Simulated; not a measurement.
1T (CdI2-type) SnS2 was calculated with r²SCAN (PAW).

Rigid layers of the crystal as relaxed at this level are moved apart or together:

```tsv
run	k mesh	layer repeat (Å)	energy against free layers (meV/Å²)	gap on the mesh (eV)
1	12×12×6	5.6	2.52	1.326
2	12×12×6	5.75	-0.41	1.516
3	12×12×6	5.9	-2.17	1.697
4	12×12×6	6.1	-3.28	1.856
5	12×12×6	6.4	-3.43	1.911
6	12×12×6	6.9	-2.31	1.932
7	12×12×4	7.9	-0.56	1.959
8	12×12×4	9.9	-0.01	1.969
```

The lowest energy of these points lies at a layer repeat of 6.40 Å.

Spin–orbit coupling is not included.

Note: the cell comes from a level without a dispersion term, which matters for the spacing of layers, chains or molecules.
